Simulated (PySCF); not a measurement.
Ligand series Pt(CO)3L. All species are isolated molecules in the gas phase. One relaxed conformer stands for each flexible species; it need not be the lowest. Multiplicities are imposed; where one is given, others were not computed. In the def2 sets, heavy atoms carry core potentials. Quantity: electronic binding energy of the ligand (relaxed singlet parts, no counterpoise or zero-point term). Level 1: PBE-D3(BJ)/def2-TZVP // TPSS-D3(BJ)/def2-SVP (PySCF). Level 2: TPSSh-D3(BJ)/def2-TZVP // TPSS-D3(BJ)/def2-SVP (PySCF).

```
case                         level 1 (kcal/mol)  level 2 (kcal/mol)
---------------------------  ------------------  ------------------
H2O: [Pt(CO)3(H2O)]                         3.3                 2.4
H2S: [Pt(CO)3(H2S)]                         5.9            withheld
C2H4: [Pt(CO)3(C2H4)]                       7.9                 7.5
S(CH3)2: [Pt(CO)3(S(CH3)2)]                11.8                10.9
CNH: [Pt(CO)3(CNH)]                        19.1                16.9
CS: [Pt(CO)3(CS)]                          32.4                30.0
```

Question: Fit level 2 = a + b·x to the 5 complete rows by least squares, with x = level 1 in kcal/mol. Give a, b and the rms residual, and predict the withheld value.

Answer: Means of the 5 rows: x̄ = 14.9, ȳ = 13.54 kcal/mol. Σ(x − x̄)² = 517.06 and Σ(x − x̄)(y − ȳ) = 481.85, so b = 0.932 and a = ȳ − b·x̄ = -0.35 kcal/mol. The rms residual is 0.38 kcal/mol. At x = 5.9 the line gives 5.1 kcal/mol. The run for H2S: [Pt(CO)3(H2S)] gave 5.0 kcal/mol, so the line is off by 0.1 kcal/mol, within twice the rms residual.

Codes: PySCF.
